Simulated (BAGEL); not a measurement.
# CH7NSi (SMILES C[SiH2]N) at HF/6-311+G(d,p) (density fitting with qzvpp-jkfit)

What is the vertical ionisation energy of CH7NSi at HF/6-311+G** (density fitting with qzvpp-jkfit)? 

Program for the calculation: BAGEL 1.2.2.

## (1) Starting point

CH7NSi has 10 atoms, charge 0, and is taken as a singlet. As SMILES, `C[SiH2]N`. The shape is that of a PBE0-D4/def2-TZVP optimisation. This is one conformer, not always the lowest.

Bond lengths: C1–Si2 1.871 Å, Si2–N3 1.720 Å, C1–H4 1.094 Å, C1–H5 1.093 Å, C1–H6 1.093 Å, Si2–H7 1.489 Å, Si2–H8 1.489 Å, N3–H9 1.007 Å, N3–H10 1.007 Å. Some angles: C1–Si2–N3 116.4°, C1–Si2–H7 108.4°, C1–Si2–H8 108.4°, N3–Si2–H7 106.9°, N3–Si2–H8 106.9°, Si2–C1–H4 110.5°, Si2–C1–H5 111.2°, Si2–C1–H6 111.2°, Si2–N3–H9 120.7°, Si2–N3–H10 120.7°.

## (2) The energy at HF/6-311+G(d,p) (density fitting with qzvpp-jkfit)

The input, hf.json:

```json
{ "bagel": [

{
  "title": "molecule",
  "basis": "6-311+gss.json",
  "df_basis": "qzvpp-jkfit",
  "angstrom": "true",
  "geometry": [
    { "atom": "C", "xyz": [      -1.164000,       0.523700,      -0.550500 ] },
    { "atom": "Si", "xyz": [       0.201300,      -0.665200,      -0.076700 ] },
    { "atom": "N", "xyz": [       1.478100,      -0.020900,       0.879700 ] },
    { "atom": "H", "xyz": [      -1.921800,       0.016300,      -1.155000 ] },
    { "atom": "H", "xyz": [      -0.773200,       1.361000,      -1.134500 ] },
    { "atom": "H", "xyz": [      -1.657900,       0.930900,       0.335700 ] },
    { "atom": "H", "xyz": [       0.818500,      -1.192400,      -1.324900 ] },
    { "atom": "H", "xyz": [      -0.399200,      -1.784200,       0.700500 ] },
    { "atom": "H", "xyz": [       2.165200,       0.593000,       0.474400 ] },
    { "atom": "H", "xyz": [       1.336200,       0.186700,       1.854400 ] }
  ]
},

{ "title": "hf" },

{ "title": "print", "file": "orbitals.molden", "orbitals": "true" }

]}
```

The basis set 6-311+G** is read from a file made from the Basis Set Exchange's data (not shown).

The run is started by

```console
$ BAGEL_NUM_THREADS=1 BAGEL hf.json > hf.out
```

Log:

```text
* using 1 threads per process

  ===============================================================
  ===============================================================

  *** Geometry ***

  { "atom" : "C", "xyz" : [     -2.199641,      0.989650,     -1.040294 ] },
  { "atom" : "Si", "xyz" : [      0.380402,     -1.257046,     -0.144942 ] },
  { "atom" : "N", "xyz" : [      2.793204,     -0.039495,      1.662392 ] },
  { "atom" : "H", "xyz" : [     -3.631676,      0.030803,     -2.182634 ] },
  { "atom" : "H", "xyz" : [     -1.461136,      2.571917,     -2.143894 ] },
  { "atom" : "H", "xyz" : [     -3.132977,      1.759146,      0.634381 ] },
  { "atom" : "H", "xyz" : [      1.546741,     -2.253309,     -2.503698 ] },
  { "atom" : "H", "xyz" : [     -0.754379,     -3.371649,      1.323753 ] },
  { "atom" : "H", "xyz" : [      4.091635,      1.120608,      0.896486 ] },
  { "atom" : "H", "xyz" : [      2.525052,      0.352812,      3.504308 ] },

  Number of auxiliary basis functions:      406

  Since a DF basis is specified, we compute 2- and 3-index integrals:
    o Being stored without compression. Storage requirement is 0.044 GB

  Number of basis functions:      116
  Number of electrons      :       34

    * METHOD: MOLECULE                             0.21

  *** RHF ***

  === Nuclear Repulsion ===
   116.4321246787

      * DIIS with orbital gradients will be used.

  === RHF iteration (6-311+gss.json) ===
      0       -385.02334609          0.03003094           0.07
      1       -385.27954010          0.01771025           0.07
      2       -385.39108040          0.00191445           0.07
      3       -385.39330618          0.00075608           0.07
      4       -385.39358254          0.00010425           0.07
      5       -385.39359395          0.00002019           0.07
      6       -385.39359444          0.00000474           0.07
      7       -385.39359446          0.00000123           0.07
      8       -385.39359446          0.00000037           0.07
      9       -385.39359446          0.00000011           0.07
     10       -385.39359446          0.00000004           0.07
     11       -385.39359446          0.00000001           0.07
     12       -385.39359446          0.00000000           0.07
    * SCF iteration converged.

    * Permanent dipole moment:
           (    0.043506,    -0.557827,    -0.137593) a.u.

    * METHOD: HF                                   1.09

    * METHOD: PRINT                                0.03

  ===============================================================
```

Run time: 1.5 s. Hardware: 1 thread of Arm Neoverse V1, shared host; peak memory 0.13 GiB.

## (3) The doublet cation, same level

The input, hf.json:

```json
{ "bagel": [

{
  "title": "molecule",
  "basis": "6-311+gss.json",
  "df_basis": "qzvpp-jkfit",
  "angstrom": true,
  "geometry": [
    { "atom": "C", "xyz": [   -1.164000,    0.523700,   -0.550500 ] },
    { "atom": "Si", "xyz": [    0.201300,   -0.665200,   -0.076700 ] },
    { "atom": "N", "xyz": [    1.478100,   -0.020900,    0.879700 ] },
    { "atom": "H", "xyz": [   -1.921800,    0.016300,   -1.155000 ] },
    { "atom": "H", "xyz": [   -0.773200,    1.361000,   -1.134500 ] },
    { "atom": "H", "xyz": [   -1.657900,    0.930900,    0.335700 ] },
    { "atom": "H", "xyz": [    0.818500,   -1.192400,   -1.324900 ] },
    { "atom": "H", "xyz": [   -0.399200,   -1.784200,    0.700500 ] },
    { "atom": "H", "xyz": [    2.165200,    0.593000,    0.474400 ] },
    { "atom": "H", "xyz": [    1.336200,    0.186700,    1.854400 ] }
  ]
},
{
  "title": "uhf",
  "charge": 1,
  "nopen": 1
},
{
  "title": "print",
  "file": "orbitals.molden",
  "orbitals": true
}

]}
```

The basis set 6-311+G** is read from a file made from the Basis Set Exchange's data (not shown).

The run is started by

```console
$ BAGEL_NUM_THREADS=1 BAGEL hf.json > hf.out
```

Log:

```text
* using 1 threads per process

  ===============================================================
  ===============================================================

  *** Geometry ***

  { "atom" : "C", "xyz" : [     -2.199641,      0.989650,     -1.040294 ] },
  { "atom" : "Si", "xyz" : [      0.380402,     -1.257046,     -0.144942 ] },
  { "atom" : "N", "xyz" : [      2.793204,     -0.039495,      1.662392 ] },
  { "atom" : "H", "xyz" : [     -3.631676,      0.030803,     -2.182634 ] },
  { "atom" : "H", "xyz" : [     -1.461136,      2.571917,     -2.143894 ] },
  { "atom" : "H", "xyz" : [     -3.132977,      1.759146,      0.634381 ] },
  { "atom" : "H", "xyz" : [      1.546741,     -2.253309,     -2.503698 ] },
  { "atom" : "H", "xyz" : [     -0.754379,     -3.371649,      1.323753 ] },
  { "atom" : "H", "xyz" : [      4.091635,      1.120608,      0.896486 ] },
  { "atom" : "H", "xyz" : [      2.525052,      0.352812,      3.504308 ] },

  Number of auxiliary basis functions:      406

  Since a DF basis is specified, we compute 2- and 3-index integrals:
    o Being stored without compression. Storage requirement is 0.044 GB

  Number of basis functions:      116
  Number of electrons      :       34

    * METHOD: MOLECULE                             0.21

  *** Open-shell HF ***

  === Nuclear Repulsion ===
   116.4321246787

      * DIIS with orbital gradients will be used.

  === UHF iteration (6-311+gss.json) ===
      0       -384.59786379          0.05771276           0.13
      1       -384.76846745          0.05292756           0.14
      2       -384.97920586          0.03058553           0.14
      3       -385.07565379          0.00361813           0.14
      4       -385.08015108          0.00143169           0.13
      5       -385.08184911          0.00073759           0.14
      6       -385.08253858          0.00028102           0.14
      7       -385.08268611          0.00010514           0.13
      8       -385.08271689          0.00003970           0.13
      9       -385.08272667          0.00002038           0.14
     10       -385.08272918          0.00001183           0.13
     11       -385.08273004          0.00000682           0.13
     12       -385.08273017          0.00000287           0.13
     13       -385.08273017          0.00000149           0.14
     14       -385.08273020          0.00000070           0.13
     15       -385.08273020          0.00000038           0.13
     16       -385.08273020          0.00000011           0.13
     17       -385.08273020          0.00000005           0.13
     18       -385.08273020          0.00000003           0.13
     19       -385.08273020          0.00000002           0.13
     20       -385.08273020          0.00000001           0.13
     21       -385.08273020          0.00000001           0.14
    * SCF iteration converged.

    * S^2 (UHF) is 0.7640

    * Permanent dipole moment:
           (   -1.438495,    -0.710428,    -1.073394) a.u.

    * METHOD: UHF                                  3.15

    * METHOD: PRINT                                0.03

  ===============================================================
```

Wall time 3.6 s (1 thread of Arm Neoverse V1, shared host); peak memory 0.13 GiB.

## (4) What came out

Level: HF/6-311+G** (density fitting with qzvpp-jkfit).

| quantity | value |
| --- | --- |
| singlet CH7NSi: total energy | -385.39359 Eh |
| singlet CH7NSi: dipole moment | 1.46 D |
| singlet CH7NSi: HOMO energy | -10.61 eV |
| singlet CH7NSi: LUMO energy | 1.52 eV |
| singlet CH7NSi: HOMO–LUMO gap | 12.13 eV |
| doublet cation: total energy | -385.08273 Eh |
| doublet cation: ⟨S²⟩ | 0.764 |
| vertical ionisation energy (to the doublet cation) | 8.459 eV |

What this shows: Removing an electron at fixed nuclei costs 8.46 eV (195 kcal/mol). −ε(HOMO) before ionisation, 10.61 eV, is 2.15 eV above this ionisation energy.
